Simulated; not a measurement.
**OH− (hydroxide): MP2/aug-cc-pVTZ**

What is the energy change on altering one bond length of OH− (hydroxide) at MP2/aug-cc-pVTZ? 

Program for the calculation: unnamed code.

### Step 1. The molecule

OH− has 2 atoms, charge -1, and is taken as a singlet. As SMILES, `[OH-]`. The shape is that of a PBE0-D4/def2-TZVPD optimisation.

Bond lengths: O1–H2 0.964 Å.

### Step 2. The energy at MP2/aug-cc-pVTZ

molecule.yaml reads:

```yaml
crystal:
  periodic: [false, false, false]
  atoms:
    - {symbol: O, position_ang: [0.411800, -0.131800, 0.212500]}
    - {symbol: H, position_ang: [-0.411800, 0.131800, -0.212500]}
basis:
  gaussian:
    orbitals: aug-cc-pVTZ
total_charge: -1
correlation:
  method: mp2
  frozen_orbitals: {H: 0, O: 1}
accuracy: high
```

Launch:

```sh
$ dft run molecule.yaml --threads 1 --pin off --max-ram 3480MiB --events-out events.jsonl --progress --plain --runs-dir runs
```

Output:

```text
Warning: RAYON_NUM_THREADS=1 ignored (pool sized by the plan → 1); use --threads N
Functional definition: HF
  name "HF"
  exchange = exact_x
  correlation = 0
898 factors; integrals over basis functions are off by at most 3.4e-9 eV
mean field evaluation 1: about -2051.1977 eV, gradient 2.1e1 eV
mean field evaluation 2: about -2051.1978 eV, gradient 2.1e1 eV
mean field evaluation 4: about -2052.0633 eV, gradient 1.4e0 eV
mean field evaluation 8: about -2052.0704 eV, gradient 1.1e-4 eV
mean field -2052.07036549 eV, -75.4121949884 hartree, gradient 2.2e-8 eV, S^2 0.000000; 0 other end points of the search recorded, 0 dependent functions left out
1 core orbitals not correlated: weight in the atoms' cores, before any rotation towards them, 1.000 or more for the frozen orbitals, at most 0.000 for the correlated occupied ones
reference -2052.07036549 eV, -75.4121949884 hartree; 4, 4 occupied and 64, 64 virtual orbitals, 898 factors
second order -7.89346523 eV of doubles, -0.00000000 eV of singles
Total energy: -2059.96383072 eV, -75.7022744852 hartree
```

Wall time 0.58 s (1 thread of Arm Neoverse V1, shared host); peak memory 0.096 GiB.

### Step 3. The distorted shape, same level

job.yaml reads:

```yaml
basis:
  gaussian:
    orbitals: aug-cc-pVTZ
crystal:
  periodic: [false, false, false]
  atoms:
    - {symbol: O, position_ang: [0.823580, -0.263594, 0.424990]}
    - {symbol: H, position_ang: [-0.411800, 0.131800, -0.212500]}
accuracy: high
total_charge: -1
correlation:
  method: mp2
  frozen_orbitals: {H: 0, O: 1}
```

Launch:

```sh
$ dft run job.yaml --threads 1 --pin off --max-ram 3480MiB --events-out events.jsonl --progress --plain --runs-dir runs
```

Output:

```text
Warning: RAYON_NUM_THREADS=1 ignored (pool sized by the plan → 1); use --threads N
[... 4 set-up lines as earlier in the session ...]
928 factors; integrals over basis functions are off by at most 3.4e-9 eV
mean field evaluation 1: about -2047.3654 eV, gradient 3.2e1 eV
mean field evaluation 2: about -2047.3656 eV, gradient 3.2e1 eV
mean field evaluation 4: about -2049.4392 eV, gradient 2.7e0 eV
mean field evaluation 8: about -2049.5203 eV, gradient 1.4e-1 eV
mean field -2049.52054865 eV, -75.3184909481 hartree, gradient 3.0e-8 eV, S^2 0.000000; 0 other end points of the search recorded, 0 dependent functions left out; unrestricted orbitals would lower it
mean field evaluation 16: about -2049.6925 eV, gradient 5.1e0 eV
1 core orbitals not correlated: weight in the atoms' cores, before any rotation towards them, 1.000 or more for the frozen orbitals, at most 0.000 for the correlated occupied ones
reference -2049.52054865 eV, -75.3184909481 hartree; 4, 4 occupied and 64, 64 virtual orbitals, 928 factors
second order -8.04529215 eV of doubles, -0.00000000 eV of singles
Total energy: -2057.56584080 eV, -75.6141499813 hartree
```

It took 0.6 s on 1 thread of Arm Neoverse V1, shared host; peak memory 0.093 GiB.

### Step 4. What came out

At MP2/aug-cc-pVTZ, 1 core orbital frozen:

```
                                                         quantity         value
                                        first shape: total energy  -75.70227 Eh
          first shape: correlation energy (1 core orbital frozen)    -290.1 mEh
                                    distorted shape: total energy  -75.61415 Eh
      distorted shape: correlation energy (1 core orbital frozen)    -295.7 mEh
energy change with the O1–H2 bond stretched from 0.964 to 1.445 Å      2.398 eV
```

In words: With the O1–H2 bond stretched from 0.964 to 1.445 Å the energy rises by 2.40 eV (55 kcal/mol). The first shape isn't relaxed at this level, so the change isn't measured from a minimum. The restricted solution (distorted shape) is unstable to spin breaking: an unrestricted one lies lower.
